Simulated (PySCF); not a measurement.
**Calculated properties of `[CH2]C(=O)N(C)C` [radical]**

Compound: C4H8NO (doublet state).
SMILES with atom numbers: `[CH2:1][C:2](=[O:3])[N:4]([CH3:5])[CH3:6]` (hydrogens: H7, H8 on C1; H9, H10, H11 on C5; H12, H13, H14 on C6)

**GFN2-xTB geometry**

```yaml
Rotational_constants_A_B_C_of_the_GFN2-xTB_geometry: 5.156, 3.602, 2.185 GHz
```

**UKS B3LYP, pcH-1 on C H N O, non-relativistic, mean-field spin-orbit, GIAO (PySCF)**

```yaml
Isotropic_g_value: 2.00366
Principal_g_values: 2.00217, 2.00356, 2.00524
Spin_squared_⟨S²⟩: 0.756
Largest_Mulliken_spin_population: 0.96 on C1
Largest_isotropic_hyperfine_couplings_means_over_sets_of_like_nuclei: 13C +75.1 (C1), 1H -56.8 (H8), 1H -56.5 (H7), 13C -39.8 (C2), 17O -10.9 (O3) MHz
```

Monoisotopic mass from the formula: 86.0606 u.

At 9.50 GHz, hν = g·μB·B₀ (B₀ the magnetic field) puts the centre of the isotropic spectrum, to first order, at 338.8 mT. ⟨S²⟩ is 0.006 above the pure-spin value S(S + 1) = 0.75. The rotational constants make it an asymmetric top with κ = (2B − A − C)/(A − C) = -0.05, midway between the prolate (−1) and oblate (+1) limits. g_iso is shifted by about +1340 ppm from the free-electron value 2.002319; the principal values span 0.0031. With B = h/(8π²I), that is 505.379 GHz u Å² over I, the principal moments of inertia are 98.0, 140.3 and 231.3 u Å² (most abundant isotopes); the inertial defect Ic − Ia − Ib is -7.0 u Å² (zero for a rigid planar frame, negative otherwise).

One conformer (not necessarily the lowest) at the GFN2-xTB geometry, without solvent or vibrations. Hyperfine couplings depend on the geometry, which wasn't re-optimised at a DFT level. Couplings of like nuclei are plain means over topologically equivalent atoms, as if these changed places fast (by rotation of a methyl-like group, say); in this geometry the members of some sets differ.

For the EPR job (B3LYP), on an x86-64 server with one thread, no GPU (shared host), this took 46 s.

Conformer computed: `[CH2:1][C:2](=[O:3])[N:4]([CH3:5])[CH3:6]`: C1–C2–N4–C5 171°.
